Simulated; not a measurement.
System: tetragonal perovskite KNbO3 (high-temperature phase). Method: PBE-D3(BJ) (plane waves, PAW).

Numerical settings: plane-wave cutoff 520 eV, 8×8×8 k mesh, Fermi–Dirac smearing 0.01 eV, no spin polarisation, scalar-relativistic PAW data made under PBE.

Computed at the level's own relaxed cell.

Problem. Predict the lattice parameter a and c axis length.

Solution. 
* **lattice parameter a**: 3.983 Å
* **c axis length**: 4.113 Å

Note: the relaxation could not lower the start's symmetry, so the cell can be a saddle point above a distorted one.

The computed numbers hold no vibrational or temperature effects.
